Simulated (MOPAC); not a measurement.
# MgHOF (SMILES [OH][Mg][F]) at AM1 (COSMO ethanol)

Aim: the adiabatic singlet–triplet gap of MgHOF at AM1 (COSMO ethanol), from 2 runs. 

Program for the calculation: MOPAC 23.2.5.

4 further runs of the same task are left out: 2 that didn't finish, 2 set aside as unsound or not needed.

## Step 1: The structure to begin with

MgHOF has 4 atoms, charge 0, and is taken as a singlet. As SMILES, `[OH][Mg][F]`. Geometry: relaxed at PBE0-D4/def2-TZVP. The run starts from this shape.

Bond lengths: O1–Mg2 1.754 Å, Mg2–F3 1.751 Å, O1–H4 0.947 Å. Angles: O1–Mg2–F3 178.3°, Mg2–O1–H4 165.3°.

## Step 2: A geometry optimisation at AM1 (COSMO ethanol)

mol.xyz

```xyz
4
FHMgO, AM1
O     -0.021800     1.049600    -0.217900
Mg    -0.028900    -0.677200     0.087200
F     -0.080700    -2.405100     0.364900
H      0.186900     1.972400    -0.254500
```

mol.mop

```
AM1 SINGLET CYCLES=200 EPS=24.9 BFGS AUX(PRECISION=6) THREADS=1
FHMgO, AM1

O  -0.02180 1  1.04960 1 -0.21790 1
Mg -0.02890 1 -0.67720 1  0.08720 1
F  -0.08070 1 -2.40510 1  0.36490 1
H   0.18690 1  1.97240 1 -0.25450 1
```

Launch:

```
obabel mol.xyz -omop -xk "AM1 SINGLET CYCLES=200 EPS=24.9 BFGS AUX(PRECISION=6) THREADS=1" -O mol.mop
mopac mol.mop
```

mol.out (excerpt; [...] marks lines left out):

```text
MOPAC v23.2.5
AM1 CALCULATION RESULTS
[...]
           Empirical Formula: H O Mg F  =     4 atoms
      MOLECULAR POINT GROUP   :   Cs
[...]
 CYCLE:     1 TIME:   0.008 TIME LEFT:  2.00D  GRAD.:    36.834 HEAT: -150.8026
[...]
 CYCLE:     9 TIME:   0.000 TIME LEFT:  2.00D  GRAD.:     4.215 HEAT: -155.7996
[...]
     SCF FIELD WAS ACHIEVED
[...]
          FINAL HEAT OF FORMATION =       -155.80213 KCAL/MOL =    -651.87612 KJ/MOL
          VAN DER WAALS AREA      =         81.86 SQUARE ANGSTROMS
          DIELECTRIC ENERGY       =         -1.01179 EV
          COSMO AREA              =         81.86 SQUARE ANGSTROMS
          COSMO VOLUME            =         61.27 CUBIC ANGSTROMS
          GRADIENT NORM           =          0.91178          =       0.45589 PER ATOM
          IONIZATION POTENTIAL    =         10.978711 EV
          HOMO LUMO ENERGIES (EV) =        -10.979  1.003
          NO. OF FILLED LEVELS    =          8
          MOLECULAR WEIGHT        =         60.3107         POINT GROUP:  C1
[...]
                             CARTESIAN COORDINATES
   1    O       -0.274430195     0.993182862    -0.375191898
   2   Mg        0.258862783    -0.648741858     0.125347386
   3    F       -0.031446308    -2.375157987     0.333850529
   4    H        0.337857375     1.673684688    -0.108736821
           Empirical Formula: H O Mg F  =     4 atoms
      MOLECULAR POINT GROUP   :   C1
[...]
              NET ATOMIC CHARGES AND DIPOLE CONTRIBUTIONS
  ATOM NO.   TYPE          CHARGE      No. of ELECS.   s-Pop       p-Pop
    1          O          -0.700069        6.7001     1.83121     4.86886
    2         Mg           1.050788        0.9492     0.31903     0.63018
    3          F          -0.551680        7.5517     1.87416     5.67752
    4          H           0.200961        0.7990     0.79904
 DIPOLE           X         Y         Z       TOTAL
 POINT-CHG.     2.639     1.295     0.905     3.076
 HYBRID         1.167     0.093     0.511     1.277
 SUM            3.806     1.389     1.415     4.291
[...]
 * JOB ENDED NORMALLY *
[...]
```

Wall time 0.08 s (1 thread of Arm Neoverse V1, shared host).

Step by step:

```
step  energy from the first frame kept (eV)  largest force (eV/Å)
   0                                 0.0000                1.2031
   1                                -0.0696                0.4962
   2                                -0.0798                1.9414
   3                                -0.1184                0.9471
   4                                -0.1604                0.8184
   5                                -0.2007                0.7425
   6                                -0.2101                0.4832
   7                                -0.2159                0.1332
   8                                -0.2167                0.1332
```

After the run. Bond lengths: O1–Mg2 1.797 Å, Mg2–F3 1.763 Å, O1–H4 0.953 Å. Angles: O1–Mg2–F3 151.5°, Mg2–O1–H4 112.6°.

## Step 3: The triplet at the same level

Changes to mol.xyz since step 2:

```diff
@@ -1,3 +1,3 @@
 4
-FHMgO, AM1
+AM1 optimise
 O     -0.021800     1.049600    -0.217900
```

calc.mop

```
AM1 CYCLES=200 TRIPLET UHF BFGS EPS=24.9 AUX(PRECISION=9) THREADS=1
AM1 optimise

O  -0.02180 1  1.04960 1 -0.21790 1
Mg -0.02890 1 -0.67720 1  0.08720 1
F  -0.08070 1 -2.40510 1  0.36490 1
H   0.18690 1  1.97240 1 -0.25450 1
```

Launch:

```
obabel mol.xyz -omop -xk "AM1 CYCLES=200 TRIPLET UHF BFGS EPS=24.9 AUX(PRECISION=9) THREADS=1" -O calc.mop
mopac calc.mop
```

calc.out (excerpt; [...] marks lines left out):

```text
MOPAC v23.2.5
AM1 CALCULATION RESULTS
[...]
           Empirical Formula: H O Mg F  =     4 atoms
      MOLECULAR POINT GROUP   :   Cs
[...]
 CYCLE:     1 TIME:   0.008 TIME LEFT:  2.00D  GRAD.:    58.661 HEAT: -75.85967
[...]
 CYCLE:    23 TIME:   0.000 TIME LEFT:  2.00D  GRAD.:     2.280 HEAT: -84.85348
[...]
     SCF FIELD WAS ACHIEVED
[...]
          FINAL HEAT OF FORMATION =        -84.86043 KCAL/MOL =    -355.05602 KJ/MOL
          VAN DER WAALS AREA      =         83.22 SQUARE ANGSTROMS
          DIELECTRIC ENERGY       =         -0.62203 EV
          COSMO AREA              =         83.22 SQUARE ANGSTROMS
          COSMO VOLUME            =         63.92 CUBIC ANGSTROMS
          GRADIENT NORM           =          1.81321          =       0.90660 PER ATOM
          IONIZATION POTENTIAL    =          7.296163 EV
          ALPHA SOMO LUMO (EV)    =         -7.296  2.871
          BETA  SOMO LUMO (EV)    =        -11.905 -1.533
          NO. OF ALPHA ELECTRONS  =          9
          NO. OF BETA  ELECTRONS  =          7
          MOLECULAR WEIGHT        =         60.3107         POINT GROUP:  C1
[...]
                             CARTESIAN COORDINATES
   1    O       -0.261402516     1.107662017    -0.463091071
   2   Mg       -0.264073371    -0.409447921     0.875008772
   3    F       -0.070982484    -1.721436189    -0.289347673
   4    H        0.595976046     1.515842866    -0.627219418
           Empirical Formula: H O Mg F  =     4 atoms
      MOLECULAR POINT GROUP   :   C1
[...]
              NET ATOMIC CHARGES AND DIPOLE CONTRIBUTIONS
  ATOM NO.   TYPE          CHARGE      No. of ELECS.   s-Pop       p-Pop
    1          O          -0.096572        6.0966     1.87561     4.22096
    2         Mg           0.380912        1.6191     0.97479     0.64429
    3          F          -0.568006        7.5680     1.87637     5.69164
    4          H           0.283667        0.7163     0.71633
 DIPOLE           X         Y         Z       TOTAL
 POINT-CHG.     0.644     5.499     1.751     5.807
 HYBRID         0.887    -0.715    -1.508     1.891
 SUM            1.531     4.784     0.242     5.028
[...]
                    (S**2)  =    2.003551
[...]
 * JOB ENDED NORMALLY *
[...]
```

Wall time 0.2 s (1 thread of Arm Neoverse V1, shared host).

Steps, from the record of the run:

```
step  energy from the first frame kept (eV)  largest force (eV/Å)
   0                                 0.0000                1.5600
   1                                -0.0653                0.5176
   2                                -0.0737                0.2524
   3                                -0.0860                0.9489
   4                                -0.1017                0.4844
   5                                -0.1226                0.3801
   6                                -0.1429                0.9906
   7                                -0.1690                1.1586
   8                                -0.2433                1.9843
   9                                -0.2435                0.7364
  10                                -0.2651                0.5273
  11                                -0.2885                0.7507
  12                                -0.3115                0.5033
  13                                -0.3418                0.6742
  14                                -0.3722                0.2747
  15                                -0.3768                0.2603
  16                                -0.3782                0.1162
  17                                -0.3832                0.0923
  18                                -0.3837                0.0837
  19                                -0.3839                0.0782
  20                                -0.3895                0.2591
  21                                -0.3895                0.2591
  22                                -0.3900                0.0562
```

After the run. Bond lengths: O1–Mg2 2.023 Å, Mg2–F3 1.765 Å, O1–H4 0.964 Å. Angles: O1–Mg2–F3 96.9°, Mg2–O1–H4 115.6°.

## Step 4: Summary of results

At AM1 (COSMO ethanol):

| quantity | value |
| --- | --- |
| singlet: dipole moment | 4.29 D |
| singlet: HOMO energy | -10.98 eV |
| singlet: LUMO energy | 1.00 eV |
| singlet: HOMO–LUMO gap | 11.98 eV |
| singlet: heat of formation | -155.8 kcal/mol |
| triplet: dipole moment | 5.03 D |
| triplet: HOMO energy (over α and β) | -7.30 eV |
| triplet: LUMO energy (over α and β) | -1.53 eV |
| triplet: heat of formation | -84.9 kcal/mol |
| triplet: ⟨S²⟩ | 2.004 |
| adiabatic energy of the triplet above the singlet (no zero-point term) | 3.076 eV |

**Reading.** The adiabatic energy of the triplet above the singlet (no zero-point term) is 3.08 eV (297 kJ/mol). 
